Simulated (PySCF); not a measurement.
PySCF input (TPSSh/def2-TZVPD):

```python
from pyscf import gto, scf, dft

mol = gto.M(
    atom='''
    C     0.10850459    0.05504033   -0.05250686
    O     0.22328157    1.21371744   -0.51862629
    O    -1.20140996   -0.25340913    0.44854802
    H    -1.65579332    0.58035355    0.27135946
    C     1.01286197   -0.97365632    0.06482395
    H     0.72779788   -1.92009361    0.50193316
    H     2.02482319   -0.83103053   -0.28656900
    ''',
    basis='def2-tzvpd',
    charge=-1,
    spin=0,
    verbose=4,
)

mf = dft.RKS(mol, xc='tpssh').density_fit(auxbasis='def2-universal-jkfit')
mf.grids.level = 3
mf.conv_tol = 1e-9
mf.max_cycle = 100
mf.max_memory = 1500
mf.kernel()
if not mf.converged:
    mf = mf.newton()
    mf.kernel(mf.make_rdm1())
mf.analyze()
```

Output from the last SCF cycle through MO #107 (the higher orbitals, populations and dipole moment follow it):

```
Extra cycle  E= -228.582556400777  delta_E= 1.58e-10  |g|= 3.09e-05  |ddm|= 3.94e-05
converged SCF energy = -228.582556400777
**** SCF Summaries ****
Total Energy =                        -228.582556400777236
Nuclear Repulsion Energy =             112.377135997237673
One-electron Energy =                 -541.878165801061186
Two-electron Energy =                  200.918473403046306
Two-electron Coulomb Energy =          230.300587364247264
DFT Exchange-Correlation Energy =      -29.382113961200968
HOMO-LUMO gap [eV] =                     3.079214807902523
**** MO energy ****
MO #1   energy= -18.8641970361339  occ= 2
MO #2   energy= -18.7923107204408  occ= 2
MO #3   energy= -9.98812467103406  occ= 2
MO #4   energy= -9.86285640819203  occ= 2
MO #5   energy= -0.826864868537175 occ= 2
MO #6   energy= -0.732024728077093 occ= 2
MO #7   energy= -0.486327522298517 occ= 2
MO #8   energy= -0.328800910958584 occ= 2
MO #9   energy= -0.243683276670954 occ= 2
MO #10  energy= -0.221525782214108 occ= 2
MO #11  energy= -0.179810625187128 occ= 2
MO #12  energy= -0.172138254895031 occ= 2
MO #13  energy= -0.151898921754725 occ= 2
MO #14  energy= -0.0726255398600522 occ= 2
MO #15  energy= -0.0285185153882246 occ= 2
MO #16  energy= 0.0309906997239509 occ= 2
MO #17  energy= 0.144149757687384  occ= 0
MO #18  energy= 0.172973405546985  occ= 0
MO #19  energy= 0.183871255471787  occ= 0
MO #20  energy= 0.201361666444011  occ= 0
MO #21  energy= 0.20963369776952   occ= 0
MO #22  energy= 0.219478847562185  occ= 0
MO #23  energy= 0.238081945126569  occ= 0
MO #24  energy= 0.238217531684446  occ= 0
MO #25  energy= 0.261557805311848  occ= 0
MO #26  energy= 0.269531020342172  occ= 0
MO #27  energy= 0.277665258247864  occ= 0
MO #28  energy= 0.313360662249735  occ= 0
MO #29  energy= 0.339687960931475  occ= 0
MO #30  energy= 0.341547871444005  occ= 0
MO #31  energy= 0.354435164388558  occ= 0
MO #32  energy= 0.359763702980464  occ= 0
MO #33  energy= 0.381106413069726  occ= 0
MO #34  energy= 0.390547249502951  occ= 0
MO #35  energy= 0.4050442604394    occ= 0
MO #36  energy= 0.410706500166408  occ= 0
MO #37  energy= 0.437444213030323  occ= 0
MO #38  energy= 0.450738626798389  occ= 0
MO #39  energy= 0.458707783266535  occ= 0
MO #40  energy= 0.463522091284121  occ= 0
MO #41  energy= 0.480268102217167  occ= 0
MO #42  energy= 0.48650820508543   occ= 0
MO #43  energy= 0.50336952699693   occ= 0
MO #44  energy= 0.510266980980993  occ= 0
MO #45  energy= 0.524389868798044  occ= 0
MO #46  energy= 0.524697043785723  occ= 0
MO #47  energy= 0.55482440332405   occ= 0
MO #48  energy= 0.558952304865736  occ= 0
MO #49  energy= 0.566020045579896  occ= 0
MO #50  energy= 0.580124029953054  occ= 0
MO #51  energy= 0.591464184666028  occ= 0
MO #52  energy= 0.59472599146609   occ= 0
MO #53  energy= 0.617435330125531  occ= 0
MO #54  energy= 0.633278647359843  occ= 0
MO #55  energy= 0.65308187844462   occ= 0
MO #56  energy= 0.679194631307524  occ= 0
MO #57  energy= 0.710011573058349  occ= 0
MO #58  energy= 0.712575658485807  occ= 0
MO #59  energy= 0.748534669547825  occ= 0
MO #60  energy= 0.754139603082229  occ= 0
MO #61  energy= 0.757955369920274  occ= 0
MO #62  energy= 0.761861101467467  occ= 0
MO #63  energy= 0.77502912172462   occ= 0
MO #64  energy= 0.77643697558209   occ= 0
MO #65  energy= 0.806796327875016  occ= 0
MO #66  energy= 0.835834200158381  occ= 0
MO #67  energy= 0.877604968582481  occ= 0
MO #68  energy= 0.889022692782008  occ= 0
MO #69  energy= 0.902993519766695  occ= 0
MO #70  energy= 0.92408397318011   occ= 0
MO #71  energy= 0.932292344038898  occ= 0
MO #72  energy= 0.946789252655147  occ= 0
MO #73  energy= 0.972233205033628  occ= 0
MO #74  energy= 0.997863820202625  occ= 0
MO #75  energy= 1.0410717120464    occ= 0
MO #76  energy= 1.08048393234118   occ= 0
MO #77  energy= 1.11126618282735   occ= 0
MO #78  energy= 1.1206691288244    occ= 0
MO #79  energy= 1.12540221970026   occ= 0
MO #80  energy= 1.15953682175486   occ= 0
MO #81  energy= 1.16593793443947   occ= 0
MO #82  energy= 1.2536583716269    occ= 0
MO #83  energy= 1.31624097634205   occ= 0
MO #84  energy= 1.31662532900053   occ= 0
MO #85  energy= 1.34081049854      occ= 0
MO #86  energy= 1.44274396824016   occ= 0
MO #87  energy= 1.44286895987832   occ= 0
MO #88  energy= 1.45669252173444   occ= 0
MO #89  energy= 1.53894026877678   occ= 0
MO #90  energy= 1.56888448928156   occ= 0
MO #91  energy= 1.72663724161154   occ= 0
MO #92  energy= 1.74385680671985   occ= 0
MO #93  energy= 1.79316738589356   occ= 0
MO #94  energy= 1.8908791039648    occ= 0
MO #95  energy= 1.93286369518592   occ= 0
MO #96  energy= 1.97690368359395   occ= 0
MO #97  energy= 2.01448368299926   occ= 0
MO #98  energy= 2.03116226933969   occ= 0
MO #99  energy= 2.03520059651435   occ= 0
MO #100 energy= 2.08366222391441   occ= 0
MO #101 energy= 2.09310192749281   occ= 0
MO #102 energy= 2.15295623952805   occ= 0
MO #103 energy= 2.1688968920424    occ= 0
MO #104 energy= 2.21366494266342   occ= 0
MO #105 energy= 2.25885236847314   occ= 0
MO #106 energy= 2.29970067548982   occ= 0
MO #107 energy= 2.35002962446438   occ= 0
```
